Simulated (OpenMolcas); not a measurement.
**H2O+ (SMILES [OH2+]), step by step**

Wanted: a series of 9 runs (ROHF/3-21G, CASSCF(7,6)/3-21G, CASPT2(7,6)/3-21G, CASPT2[IPEA 0](7,6)/3-21G, SC-NEVPT2(7,6)/3-21G, PC-NEVPT2(7,6)/3-21G, MC-PDFT[tPBE](7,6)/3-21G, MRCI(7,6)/3-21G, and more) of H2O+. 

The results are computed with OpenMolcas 26.06.

## 1. The system as given

The species is H2O+ (3 atoms), meant as a doublet with charge +1. SMILES: `[OH2+]`. The O1–H2 distance was set to 2.009 Å, away from the relaxed value. At this shape a bond of the SMILES string is far longer than usual.

Bond lengths: O1–H3 1.005 Å.

## 2. A single-point energy at ROHF/3-21G (run 1)

step1.input

```
* H2O Hartree-Fock
>>> EXPORT MOLCAS_PRINT=2

&GATEWAY
  BasLib = $CurrDir
  Coord
  3
  angstrom
  O       -1.005457      -0.317445      -0.580016
  H        0.490020       0.658280       0.340630
  H       -0.980017      -1.316555      -0.681256
  Basis = 3-21G
  Group = NoSym

&SEWARD

&SCF
  UHF
  Charge = 1
  Spin = 2
  PrOrbitals = 1 1

&RASSCF
  FileOrb = $Project.UnaOrb
  Spin = 2
  Nactel = 1 0 0
  Inactive = 4
  Ras2 = 1
  OutOrbitals = Canonical
  OrbListing = Nothing
```

The basis set 3-21G is read from a file made from the Basis Set Exchange's data (not shown).

The run is started by

```bash
$ export MOLCAS_MEM=1860
$ pymolcas step1.input > step1.log
```

Log, shortened:

```text
--- Start Module: gateway ---
[...]
--- Stop Module: gateway /rc=_RC_ALL_IS_WELL_ ---
[...]
      Basis functions           13
[...]
--- Start Module: scf ---
[...]
       Convergence after  19 Iterations
[...]
::    Total SCF energy                                -75.0801864244
[...]
      Total spin, S                                     0.8100715595
[...]
--- Stop Module: scf /rc=_RC_ALL_IS_WELL_ ---
--- Start Module: rasscf ---
[...]
      Number of active orbitals                  1
[...]
      Spin quantum number                      0.5
[...]
      Active orbitals                            1
[...]
      Number of CSFs                             1
[...]
      Number of root(s) required                 1
[...]
      Convergence after 13 iterations
[...]
      printout of CI-coefficients larger than  0.05 for root  1
      energy=     -75.053903
      conf/sym  1     Coeff  Weight
             1  u   1.00000 1.00000
      Natural orbitals and occupation numbers for root  1
      sym 1:   1.000000
      ************************************************************************************************************************
      *                                                    Final results                                                     *
[...]
::    RASSCF root number  1 Total energy:    -75.05390312
[...]
      Total electronic charge=    9.000000
      Total            charge=    1.000000
[...]
      Dipole Moment (debye):
      Origin of the operator (angstrom)=   -0.9204   -0.3188   -0.5342
                   X=  5.0926E+00               Y=  9.6508E-01               Z=  2.8638E+00           Total=  5.9218E+00
      Center of Charge (angstrom)
[...]
--- Stop Module: rasscf /rc=_RC_ALL_IS_WELL_ ---
[...]
```

It took 3.9 s on 1 thread of Intel Xeon Platinum 8259CL at 2.50GHz (Skylake/Cascade Lake), shared host; peak memory 0.37 GiB.

## 3. The energy at CASSCF(7,6)/3-21G (run 2)

step2.inp

```
>>> EXPORT MOLCAS_PRINT=2

&GATEWAY
 BasLib = $CurrDir
 Coord
 3
 angstrom
 O       -1.005457      -0.317445      -0.580016
 H        0.490020       0.658280       0.340630
 H       -0.980017      -1.316555      -0.681256
 Basis = 3-21G
 Group = NoSym

&SEWARD

&RASSCF
 FileOrb = $CurrDir/step1.RasOrb
 Spin = 2
 Nactel = 7 0 0
 Inactive = 1
 Ras2 = 6
 OrbListing = Nothing
```

The basis set 3-21G is read from a file made from the Basis Set Exchange's data (not shown).

The run is started by

```bash
$ export MOLCAS_MEM=1860
$ pymolcas step2.inp > step2.log
```

Log, shortened:

```text
--- Start Module: gateway ---
[...]
--- Stop Module: gateway /rc=_RC_ALL_IS_WELL_ ---
--- Start Module: seward ---
[...]
      Basis functions           13
--- Stop Module: seward /rc=_RC_ALL_IS_WELL_ ---
--- Start Module: rasscf ---
[...]
      Number of active orbitals                  6
[...]
      Spin quantum number                      0.5
[...]
      Active orbitals                            6
[...]
      Number of CSFs                           210
[...]
      Number of root(s) required                 1
[...]
      Convergence after 11 iterations
[...]
      printout of CI-coefficients larger than  0.05 for root  1
      energy=     -75.128733
      conf/sym  111111     Coeff  Weight
             1  222u00   0.93792 0.87969
             5  22udu0   0.16112 0.02596
             6  22uud0   0.09625 0.00926
            32  220u20   0.25946 0.06732
            61  202u02   0.09210 0.00848
      Natural orbitals and occupation numbers for root  1
      sym 1:   1.998947   1.973248   1.821461   1.000000   0.178755   0.027589
      ************************************************************************************************************************
      *                                                    Final results                                                     *
[...]
::    RASSCF root number  1 Total energy:    -75.12873258
[...]
      Total electronic charge=    9.000000
      Total            charge=    1.000000
[...]
      Dipole Moment (debye):
      Origin of the operator (angstrom)=   -0.9204   -0.3188   -0.5342
                   X=  2.6926E+00               Y= -6.4908E-01               Z=  1.3807E+00           Total=  3.0948E+00
      Center of Charge (angstrom)
[...]
--- Stop Module: rasscf /rc=_RC_ALL_IS_WELL_ ---
[...]
```

Run time: 2.6 s. Hardware: 1 thread of Intel Xeon Platinum 8259CL at 2.50GHz (Skylake/Cascade Lake), shared host; peak memory 0.37 GiB.

Runs 3 to 8 aren't shown in full; the table further down has their settings and results.

## 4. The energy at MRACPF(7,6)/3-21G (run 9)

step9.input

```
* H2O MR-ACPF

&GATEWAY
  BASLIB=$CurrDir
  COORD
  3
  angstrom
  O       -1.005457      -0.317445      -0.580016
  H        0.490020       0.658280       0.340630
  H       -0.980017      -1.316555      -0.681256
  BASIS=3-21G
  GROUP=NoSym

&SEWARD

&RASSCF
  FILEORB=$CurrDir/step2.RasOrb
  SPIN=2
  NACTEL=7 0 0
  INACTIVE=1
  RAS2=6
  ORBLISTING=Nothing

&MOTRA
  LUMORB
  FROZEN=1

&GUGA
  ELECTRONS=7
  SPIN=2
  INACTIVE=0
  ACTIVE=6
  CIALL=1

&MRCI
  ACPF
```

The basis set 3-21G is read from a file made from the Basis Set Exchange's data (not shown).

The run is started by

```bash
$ export MOLCAS_MEM=1860
$ pymolcas step9.input > step9.log
```

Log, shortened:

```text
--- Start Module: gateway ---
[...]
--- Stop Module: gateway /rc=_RC_ALL_IS_WELL_ ---
[...]
      Basis functions           13
[...]
      Number of active orbitals                  6
[...]
      Spin quantum number                      0.5
[...]
      Active orbitals                            6
[...]
      Number of CSFs                           210
[...]
      Number of root(s) required                 1
[...]
      Convergence after  5 iterations
[...]
      printout of CI-coefficients larger than  0.05 for root  1
      energy=     -75.128733
      conf/sym  111111     Coeff  Weight
             1  222u00  -0.93794 0.87974
             5  22udu0  -0.16107 0.02594
             6  22uud0  -0.09622 0.00926
            32  220u20  -0.25941 0.06729
            61  202u02  -0.09210 0.00848
      Natural orbitals and occupation numbers for root  1
      sym 1:   1.998948   1.973248   1.821536   1.000000   0.178680   0.027589
      ************************************************************************************************************************
      *                                                    Final results                                                     *
[...]
::    RASSCF root number  1 Total energy:    -75.12873258
[...]
      Dipole Moment (debye):
      Origin of the operator (angstrom)=   -0.9204   -0.3188   -0.5342
                   X=  2.6934E+00               Y= -6.4860E-01               Z=  1.3812E+00           Total=  3.0956E+00
      Center of Charge (angstrom)
[...]
      *** WARNING: Default frozen orbitals is overwritten by user input.
      *** Default values:   1
[...]
--- Start Module: guga ---
[...]
--- Stop Module: guga /rc=_RC_ALL_IS_WELL_ ---
--- Start Module: mrci ---
[...]
       USE THE DEFAULT ACPF G-VALUE GFAC=  0.28571428571428570
[...]
    MR ACPF CALCULATION.
[...]
            REFERENCE CI ENERGY:   -75.12873258
[...]
        ACPF CORRELATION ENERGY:    -0.05479484
                    ACPF ENERGY:   -75.18352742
[...]
      Total electronic charge=    9.000000
      Total            charge=    1.000000
[...]
  ACPF State   1     Total energy:    -75.18352742
[...]
--- Stop Module: mrci /rc=_RC_ALL_IS_WELL_ ---
[...]
```

Wall time 3.6 s (1 thread of Intel Xeon Platinum 8259CL at 2.50GHz (Skylake/Cascade Lake), shared host); peak memory 0.37 GiB.

## 5. Overview of the runs

```
run                      level   active rule  inactive  energy (Eh)  wall time
  1                 ROHF/3-21G             –         –   -75.053903      3.9 s
  2          CASSCF(7,6)/3-21G  full valence         1   -75.128733      2.6 s
  3          CASPT2(7,6)/3-21G  full valence         1   -75.178005      2.9 s
  4  CASPT2[IPEA 0](7,6)/3-21G  full valence         1   -75.178941      2.9 s
  5       SC-NEVPT2(7,6)/3-21G  full valence         1   -75.175276      2.7 s
  6       PC-NEVPT2(7,6)/3-21G  full valence         1   -75.176650      2.7 s
  7   MC-PDFT[tPBE](7,6)/3-21G  full valence         1   -75.336888      3.9 s
  8            MRCI(7,6)/3-21G  full valence         1   -75.182980      3.6 s
  9          MRACPF(7,6)/3-21G  full valence         1   -75.183527      3.6 s
```

## 6. Results

```
                              quantity         value
run 9, MRACPF(7,6)/3-21G: total energy  -75.18353 Eh
```

Below the ROHF energy at the same shape and in the same basis (3-21G): CASSCF(7,6) -74.8 mEh; CASPT2(7,6) -124.1 mEh; CASPT2[IPEA 0](7,6) -125.0 mEh; SC-NEVPT2(7,6) -121.4 mEh; PC-NEVPT2(7,6) -122.7 mEh; MRCI(7,6) -129.1 mEh. Active-space methods hold only the correlation inside their space unless a perturbation or CI step follows. All runs together took 29 s, the longest 3.9 s.
